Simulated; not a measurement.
Job for the program: R-CCSD(T)/aug-cc-pV(D+d)Z on CH4S (SMILES CS) with ghost functions, monomers drawn apart or pushed together. Files ending in .json are basis or fitting sets from the Basis Set Exchange.

Input:
```yaml
crystal:
  periodic: [false, false, false]
  atoms:
    - {symbol: C, position_ang: [-0.19761628, -1.37948482, 5.84822845]}
    - {symbol: S, position_ang: [0.31382796, 0.32766826, 6.22897285]}
    - {symbol: H, position_ang: [-0.21978937, -1.55310107, 4.77468775]}
    - {symbol: H, position_ang: [0.55454645, -2.02751242, 6.29498701]}
    - {symbol: H, position_ang: [-1.16518468, -1.60901364, 6.28952103]}
    - {symbol: H, position_ang: [-0.70479181, 0.94698446, 5.61098811]}
basis:
  gaussian:
    orbitals: aug-cc-pV_D+d_Z.json
    ghost_atoms:
      - {symbol: C, position_ang: [-0.05253314, 0.07524439, -0.09987776]}
      - {symbol: H, position_ang: [-1.11684466, 0.02075430, 0.12847562]}
      - {symbol: H, position_ang: [0.49353200, 0.40839097, 0.78163316]}
      - {symbol: H, position_ang: [0.30373735, -0.90909669, -0.40184656]}
      - {symbol: H, position_ang: [0.10475973, 0.78045081, -0.91489445]}
magnetization: {spin_polarized: false}
correlation: {method: ccsd_t, electrons: outside_noble_gas}
scf: {lower_state_search: off}
```

Task: What total energy does the run end on?

Result: -438.0853 hartree (reference determinant -437.7345, T1 diagnostic 0.010).

Task: How many basis functions does it have, and what does it roughly cost on one machine?

Result: 150 functions; very roughly 10 core-seconds.
